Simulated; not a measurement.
The gradient vanishes at this geometry of methanethiol (point group Cs).

```xyz
6

C      0.4726     0.0828     0.1235
S     -1.0181    -0.9359    -0.1233
H      0.8074     0.5391    -0.8157
H      1.2520    -0.6033     0.4776
H      0.3111     0.8537     0.8863
H     -1.8252     0.0635    -0.5484
```
Charge 0, spin multiplicity 1.

### Question
Is this stationary point a minimum or a saddle point for PBE-D3(BJ)/def2-TZVP, restricted as run? Give the evidence from the Hessian.

### Answer
Minimum. Harmonic wavenumbers (cm⁻¹): 237, 692, 779, 938, 1060, 1305 (the lowest ones). The finite-difference Hessian keeps the D3 coordination weights fixed.
